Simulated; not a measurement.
PBE against CCSD(T) for AlH. Each level is taken at its own relaxed geometries (where no basis is named, def2-TZVP; correlated levels with the program's default frozen cores; DFT functionals carry a dispersion term only where D3 is named; B3LYP without a tag has the VWN-RPA local term).

The structure compared is the lowest at CCSD(T) among those that both levels reach and that pass the checks made (modes over 15 cm⁻¹, clear bonding, no singlet with degenerate open orbitals and, where defined, T1 under 0.022 for singlets or 0.03 for open shells and <S²> within 0.1 of the pure value). Its geometry at PBE:

```xyz
2

Al     0.4774     0.1343    -0.6780
H     -0.4774    -0.1343     0.6780
```
Charge 0, spin multiplicity 1.

```tsv
quantity	B3LYP/6-31G*	PBE	r2SCAN	r2SCANh	B3LYP (VWN5)	PBE0	CCSD(T)
triplet above singlet (kcal/mol)	43.1	39.2	34.4	34.5	43.7	38.5	(withheld)
mean Al–H bond of the singlet (Å)	1.673	1.680	1.662	1.659	1.662	1.665	(withheld)
highest mode of the singlet (cm⁻¹)	1644	1589	1645	1659	1639	1649	(withheld)
```

Problem. Estimate the withheld CCSD(T) values from the levels shown.

Solution. 
- triplet above singlet (kcal/mol), CCSD(T): 42.9
- mean Al–H bond of the singlet (Å), CCSD(T): 1.648
- highest mode of the singlet (cm⁻¹), CCSD(T): 1703

PBE − CCSD(T): triplet above singlet (kcal/mol) -3.7; mean Al–H bond of the singlet (Å) +0.032; highest mode of the singlet (cm⁻¹) -114.

Energy differences are electronic, without zero-point terms. Open shells are unrestricted. Singlets are restricted at CCSD(T). Singlets are unrestricted at B3LYP/6-31G*, PBE, r2SCAN, r2SCANh, B3LYP (VWN5), PBE0. CCSD(T) started from a stationary point reached with r2SCANh/def2-TZVP. Multiplicity 5 is left out (unconverged or unlike at the two levels, or too high above the lowest end found). The multiplicity alone is fixed; the levels may sit in different spatial states. 

CCSD(T) is a level with limits of its own, so these are differences from it and not errors. Differences are taken before rounding.
Like structures have the same bonds, angles within 12° and torsions within 30°; open shells and d-metal species must also agree within 0.045 Å and 12 % in the top mode, and such a diatomic may not be both longer by over 0.015 Å and stiffer by over 3 % at one level, to screen out the grossest mismatches of electronic state.
CCSD(T): The log notes that the restricted HF determinant, a minimum among restricted ones, is lowered by spin polarisation, as is common in HF with low-lying triplets, stretched bonds or diradicals.
Bonds are judged by distance (1.2 times the sum of covalent radii, 1.32 for bridging hydrogen, 1.5 where pieces are held stiffly; atoms across a flat four-ring of two O, N, S or halogen bridges, and doubly bridged s-block atoms, are not joined).
